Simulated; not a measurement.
# singlet OH−: levels of theory compared

Aim: a comparison of 6 runs (BHLYP/3-21G, BLYP/3-21G, r2SCAN/3-21G, BHLYP/cc-pVDZ, r2SCAN/cc-pVDZ, CCSDTQ/cc-pVDZ) of singlet OH−. 

The results are computed with an electronic-structure code.

62 further runs of the same task are left out: 62 set aside as unsound or not needed.

### Step 1. The molecule

OH−: 2 atoms, total charge -1, spin state singlet. As SMILES of the parent species, `[OH]`. Geometry: relaxed at GFN2-xTB. That shape belongs to the parent species and isn't relaxed for this state.

Bond lengths: O1–H2 0.963 Å.

### Step 2. A single-point energy at BHLYP/3-21G (run 1)

File in.yaml:

```yaml
crystal:
  periodic: [false, false, false]
  atoms:
    - {symbol: O, position_ang: [0.411770, -0.131830, 0.212430]}
    - {symbol: H, position_ang: [-0.411770, 0.131830, -0.212430]}
basis:
  gaussian:
    orbitals: 3-21G.json
hamiltonian:
  xc: {name: BHLYP}
accuracy: high
total_charge: -1
```

The basis set 3-21G is read from a file made from the Basis Set Exchange's data (not shown).

On the command line:

```console
dft run in.yaml --threads 1 --pin off --max-ram 2610MiB --events-out events.jsonl --progress --plain --runs-dir runs
```

The log of the run:

```text
Warning: RAYON_NUM_THREADS=1 ignored (pool sized by the plan → 1); use --threads N
Functional definition: BHLYP
  name "BHLYP"
  parameter a = 0.5
  exchange = (1 - a)*b88_x + a*exact_x
  correlation = lyp_c
150 factors; integrals over basis functions are off by at most 5.2e-9 eV
mean field evaluation 1: about -2046.2192 eV, gradient 1.1e1 eV
mean field evaluation 2: about -2046.4959 eV, gradient 3.6e0 eV
mean field evaluation 4: about -2046.5156 eV, gradient 1.0e-1 eV
mean field evaluation 8: about -2046.5145 eV, gradient 7.8e-4 eV
mean field evaluation 16: about -2046.5145 eV, gradient 1.4e-8 eV
mean field -2046.51451415 eV, -75.2080212175 hartree, gradient 1.4e-8 eV, S^2 0.000000; 0 other end points of the search recorded, 0 dependent functions left out
reference -2046.51452381 eV, -75.2080215727 hartree; 5, 5 occupied and 6, 6 virtual orbitals, 150 factors
Total energy: -2046.51452381 eV, -75.2080215727 hartree
```

Run time: 0.2 s. Hardware: 1 thread of Arm Neoverse V2, shared host.

### Step 3. A single-point energy at BLYP/3-21G (run 2)

in.yaml: that of step 2 with these lines changed.

```diff
@@ -6,7 +6,5 @@
 basis:
-  gaussian:
-    orbitals: 3-21G.json
-hamiltonian:
-  xc: {name: BHLYP}
+  gaussian: {orbitals: 3-21G.json}
+total_charge: -1
+hamiltonian: {xc: {name: BLYP}}
 accuracy: high
-total_charge: -1
```

The basis set 3-21G is read from a file made from the Basis Set Exchange's data (not shown).

On the command line:

```console
dft run in.yaml --threads 1 --pin off --max-ram 2610MiB --events-out events.jsonl --progress --plain --runs-dir runs
```

The log of the run:

```text
Warning: RAYON_NUM_THREADS=1 ignored (pool sized by the plan → 1); use --threads N
Functional definition: BLYP
  name "BLYP"
  parameter beta = 0.0042
  parameter a = 0.04918
  parameter b = 0.132
  parameter c = 0.2533
  parameter d = 0.349
  exchange = b88_x(beta = beta)
  correlation = lyp_c(a = a, b = b, c = c, d = d)
150 factors; integrals over basis functions are off by at most 5.2e-9 eV
mean field evaluation 1: about -2046.3041 eV, gradient 1.5e1 eV
mean field evaluation 2: about -2046.1336 eV, gradient 1.9e1 eV
mean field evaluation 4: about -2046.6305 eV, gradient 1.4e-1 eV
mean field evaluation 8: about -2046.6253 eV, gradient 4.3e-4 eV
mean field evaluation 16: about -2046.6253 eV, gradient 3.5e-10 eV
mean field -2046.62528735 eV, -75.2120920577 hartree, gradient 1.6e-9 eV, S^2 0.000000; 0 other end points of the search recorded, 0 dependent functions left out
reference -2046.62530612 eV, -75.2120927475 hartree; 5, 5 occupied and 6, 6 virtual orbitals, 150 factors
Total energy: -2046.62530612 eV, -75.2120927475 hartree
```

Run time: 0.22 s. Hardware: 1 thread of Arm Neoverse V2, shared host.

Runs 3 to 5 aren't shown in full; the table further down has their settings and results.

### Step 4. The energy at CCSDTQ/cc-pVDZ (run 6)

File in.yaml:

```yaml
crystal:
  periodic: [false, false, false]
  atoms:
    - symbol: O
      position_ang: [0.411770, -0.131830, 0.212430]
    - symbol: H
      position_ang: [-0.411770, 0.131830, -0.212430]
basis:
  gaussian:
    orbitals: cc-pVDZ
total_charge: -1
correlation:
  method: ccsdtq
  frozen_orbitals: {H: 0, O: 1}
accuracy: high
scf:
  omitted_lower_state_checks: [cluster_reference, increment]
```

On the command line:

```console
dft run in.yaml --threads 1 --pin off --max-ram 2610MiB --events-out events.jsonl --progress --plain --runs-dir runs
```

The log of the run, shortened:

```text
Warning: RAYON_NUM_THREADS=1 ignored (pool sized by the plan → 1); use --threads N
Functional definition: HF
  name "HF"
[...]
305 factors; integrals over basis functions are off by at most 1.6e-9 eV
[...]
mean field -2049.85701540 eV, -75.3308558730 hartree, gradient 1.4e-8 eV, S^2 0.000000; 0 other end points of the search recorded, 0 dependent functions left out
1 core orbitals not correlated: weight in the atoms' cores, before any rotation towards them, 1.000 or more for the frozen orbitals, at most 0.000 for the correlated occupied ones
reference -2049.85701540 eV, -75.3308558730 hartree; 4, 4 occupied and 14, 14 virtual orbitals, 305 factors
second order -5.29401044 eV of doubles, -0.00000000 eV of singles
cycle   1  -5.38868775 eV  change   -9.5e-2 eV  update   3.6e-2
[...]
cycle  19  -5.57429387 eV  change  -6.5e-10 eV  update  3.3e-10
Total energy: -2055.43130927 eV, -75.5357073944 hartree
Checks for a lower state left out: cluster_reference, increment
```

Run time: 3.9 s. Hardware: 1 thread of Arm Neoverse V2, shared host; peak memory 0.17 GiB.

### Step 5. The series

```
run           level  frozen core orbitals  energy (Eh)  wall time
  1     BHLYP/3-21G                     –   -75.208022      0.2 s
  2      BLYP/3-21G                     –   -75.212093     0.22 s
  3    r2SCAN/3-21G                     –   -75.202842     0.58 s
  4   BHLYP/cc-pVDZ                     –   -75.683195     0.26 s
  5  r2SCAN/cc-pVDZ                     –   -75.682737     0.66 s
  6  CCSDTQ/cc-pVDZ                     1   -75.535707      3.9 s
```

### Step 6. Results

| quantity | value |
| --- | --- |
| run 6: total energy | -75.53571 Eh |
| run 6: correlation energy (1 core orbital frozen) | -204.9 mEh |
| run 6: T1 diagnostic | 0.005 |

In words: Totals of different functionals can't be ranked against each other. All runs together took 5.8 s, the longest 3.9 s.
